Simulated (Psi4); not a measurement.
**wB97X-D/6-31G(d) (density fitting, Cartesian functions, sweep point 3) run of O3 (ozone)**

We compute energy and gradient of O3 (ozone). 

The calculation is run with Psi4 1.11.

## (1) Starting point

O3 has 3 atoms, charge 0, and is taken as a singlet. As SMILES, `O=[O+][O-]`. Geometry: relaxed at PBE0-D4/def2-TZVP.

Bond lengths: O1–O2 1.238 Å, O2–O3 1.238 Å. Angles: O1–O2–O3 118.4°.

## (2) Energy and gradient at wB97X-D/6-31G(d) (density fitting, Cartesian functions, sweep point 3)

o3.in

```
memory 1.6 GB

molecule system {
  0 1
  O      0.848700    -0.535900     0.409500
  O     -0.228900    -0.317600    -0.159400
  O     -0.619800     0.853500    -0.250100
  symmetry c1
}

set {
  basis 6-31G*
  scf_type df
  scf_initial_accelerator none
}

result = gradient("wb97x-d")
```

Started as:

```bash
psi4 -n 1 o3.in o3.out
```

o3.out:

```text
Psi4 1.11 release

gradient() will perform analytic gradient computation.

   => Loading Basis Set <=

    Name: 6-31G*
    Role: ORBITAL
    Keyword: BASIS

   => WB97X-D: Empirical Dispersion <=

    Chai and Head-Gordon Dispersion Correction

        s6 =       1.000000

         ---------------------------------------------------------
                                   SCF
                              RKS Reference
                        1 Threads,   1525 MiB Core
         ---------------------------------------------------------

  ==> Geometry <==

    Molecular point group: c1
    Full point group: Cs

    Geometry (in Angstrom), charge = 0, multiplicity = 1:

       Center              X                  Y                   Z               Mass
    ------------   -----------------  -----------------  -----------------  -----------------
         O            0.941013495675    -0.538204748174     0.000000000000    15.994914619570
         O           -0.277369937099    -0.318965904124    -0.000000000000    15.994914619570
         O           -0.663643558576     0.857170652298     0.000000000000    15.994914619570

  Running in c1 symmetry.

  Rotational constants: A =      3.93245  B =      0.46614  C =      0.41674 [cm^-1]
  Rotational constants: A = 117891.98564  B =  13974.45955  C =  12493.52542 [MHz]
  Nuclear repulsion =   70.641648328371076
[... 131 lines left out ...]
   @DF-RKS iter SAD:  -224.95989962350993   -2.24960e+02   0.00000e+00
[... 2 lines left out ...]
   @DF-RKS iter   3:  -225.32942278654423   -3.54380e-01   8.58733e-04 DIIS
[... 2 lines left out ...]
   @DF-RKS iter   6:  -225.32996087191384   -2.03917e-06   1.33680e-05 DIIS
[... 2 lines left out ...]
   @DF-RKS iter   9:  -225.32996111441096   -1.19101e-08   2.24403e-07 DIIS
[... 2 lines left out ...]
  Energy and wave function converged.
[... 34 lines left out ...]
    Nuclear Repulsion Energy =             70.6416483283710761
[... 2 lines left out ...]
    DFT Exchange-Correlation Energy =     -17.9916768397863009
[... 2 lines left out ...]
    Total Energy =                       -225.3299611145474444
[... 16 lines left out ...]
 Dipole Z            :          0.0000000            0.0000000            0.0000000
[... 57 lines left out ...]
  ==> DFT Potential <==

   => LibXC <=

    Version 7.1.2

   => Composite Functional: WB97X-D <=

    wB97X-D Hyb-GGA Exchange-Correlation Functional

    Deriv               =              1
    GGA                 =           TRUE
    Meta                =          FALSE

    Exchange Hybrid     =           TRUE
    MP2 Hybrid          =          FALSE

   => Exchange-Correlation Functionals <=

    1.0000   wB97X-D range-separated functional

   => Exact (HF) Exchange <=

    0.7780            HF,LR [omega = 0.2000]
    0.2220               HF

   => LibXC Density Thresholds  <==

    XC_HYB_GGA_XC_WB97X_D:  1.00E-14

   => Molecular Quadrature <=

    Radial Scheme          =       TREUTLER
    Pruning Scheme         =           NONE
    Nuclear Scheme         =       TREUTLER

    Blocking Scheme        =         OCTREE
    BS radius alpha        =              1
    Pruning alpha          =              1
    Radial Points          =             75
    Spherical Points       =            302
    Total Points           =          62765
    Total Blocks           =            533
    Max Points             =            256
    Max Functions          =             45
    Weights Tolerance      =       1.00E-15

  -Total Gradient:
     Atom            X                  Y                   Z
    ------   -----------------  -----------------  -----------------
       1       -0.014073657699     0.000831388733    -0.000000000000
       2        0.011288941926     0.012991743044     0.000000000000
       3        0.002779636915    -0.013828979432    -0.000000000000

	total time  =          1 seconds =       0.02 minutes

    Psi4 run time: 0:00:01.47
```

Wall time 2.4 s (1 thread of Intel Xeon 6975P-C (Granite Rapids), shared host); peak memory 0.25 GiB.

## (3) What came out

Level: wB97X-D/6-31G* (density fitting, Cartesian functions, sweep point 3).

```
                quantity          value
            total energy  -225.32996 Eh
           dipole moment         0.66 D
             HOMO energy      -11.41 eV
             LUMO energy       -2.71 eV
           HOMO–LUMO gap        8.70 eV
       dispersion energy   -0.08 kJ/mol
largest force on an atom     0.885 eV/Å
```

**Reading.** The largest force is 0.89 eV/Å: the shape isn't a stationary point for this species at this level.
